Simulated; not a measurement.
Input file for the program: FCI/6-31G on CH4 (SMILES C), a point of a bond scan (R = 1.634 Å).

Input:
```yaml
crystal:
  periodic: [false, false, false]
  atoms:
    - {symbol: C, position_ang: [0.00000000, 0.00000000, 0.00000000]}
    - {symbol: H, position_ang: [-1.06503394, -0.41012054, -1.16908889]}
    - {symbol: H, position_ang: [0.12630460, 1.08176828, 0.01282702]}
    - {symbol: H, position_ang: [-0.37572555, -0.33314761, 0.96653142]}
    - {symbol: H, position_ang: [0.95944358, -0.47520698, -0.19996584]}
basis:
  gaussian:
    orbitals: 6-31G
magnetization: {spin_polarized: false}
correlation: {method: fci, electrons: outside_noble_gas}
```

Output:

```
WARN dft: RAYON_NUM_THREADS=2 ignored (pool sized by the plan → 2); use --threads N
Functional definition: HF
integrals: 0.00 GiB planned
397 factors; integrals over basis functions are off by at most 4.5e-8 eV
mean field: 0.04 GiB planned
mean field evaluation 1: about -1090.3673 eV, gradient 1.4e1 eV
mean field evaluation 2: about -1090.3626 eV, gradient 1.4e1 eV
mean field evaluation 4: about -1091.0266 eV, gradient 1.3e0 eV
mean field evaluation 8: about -1091.0347 eV, gradient 4.6e-7 eV
mean field -1091.03469833 eV, -40.0947856338 hartree, gradient 6.4e-6 eV, S^2 0.000000; 0 other end points of the search recorded, 0 dependent functions left out
1 core orbitals not correlated
reference -1091.03469833 eV, -40.0947856338 hartree; 4, 4 occupied and 12, 12 virtual orbitals, 397 factors
configuration interaction: 0.57 GiB planned
state -1094.75222321 eV, -40.2314021532 hartree
Total energy: -1094.75222321 eV, -40.2314021532 hartree
```

The run converged.

Cost: roughly 2.9 core-seconds.
